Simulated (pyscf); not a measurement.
H₃C–In [singlet] + HO–SiH₃ → H₃C–In(OH)–SiH₃, an insertion (singlet surface; O–Si broken, In–O, In–Si formed). Single points on ωB97X-D3(BJ)/def2-SVP structures (PySCF, gas phase). Energies in kcal/mol from the separated reactants.

Small-basis levels: PySCF, no dispersion term, spherical d functions. AM1 to PM7: differences of heats of formation from MOPAC, which are fitted to 298 K values and so differ in kind from electronic energies by zero-point and thermal terms. GFN2-xTB: tblite. Cost: rough CPU time at the saddle relative to B3LYP/6-31G*+LANL2DZ, from one job on a shared machine.

```csv
level,barrier,reaction energy,cost
HF/6-31G*+LANL2DZ,35.4,+6.6,0.1
B3LYP/LANL2DZ,5.1,-21.6,0.7
PBE/def2-SVP,15.6,+1.2,2
B3LYP/def2-SVP,25.4,+8.7,2
GFN2-xTB,22.5,+21.1,–
AM1,23.7,+24.5,–
PM3,35.5,+5.2,–
PM6,40.0,+32.4,–
PM7,220.2,+196.2,–
ωB97M-D3(BJ)/def2-TZVP,23.8,+6.4,–
```

Against the last row the barrier runs from -18.7 (B3LYP/LANL2DZ) to +196.4 kcal/mol (PM7). At AM1 this geometry lies under one side, so the entry may be no barrier of that level: it is a single point on another level's saddle. ωB97M-D3(BJ)/def2-TZVP has limits of its own. On the reactant side the descent ends in a bound adduct, 8.5 kcal/mol under the separated species and 25.0 kcal/mol under the saddle at ωB97X-D3(BJ)/def2-TZVP. At ωB97X-D3(BJ)/def2-TZVP the barrier from the zero used here is 16.6 kcal/mol. The same reactants have a lower exit, to H₃Si–O–In [singlet] + CH₄ (barrier +1.0 kcal/mol at ωB97M-D3(BJ)/def2-TZVP, against +23.8 kcal/mol here). H₃C–In(OH)–SiH₃ lies 7.3 kcal/mol over its isomer H₃C–InH–SiH₂–OH (electronic energy, ωB97M-D3(BJ)/def2-TZVP). This is the saddle that the search found; another between the same sides may lie lower. In the def2 sets elements past Kr carry core potentials, without spin-orbit coupling.
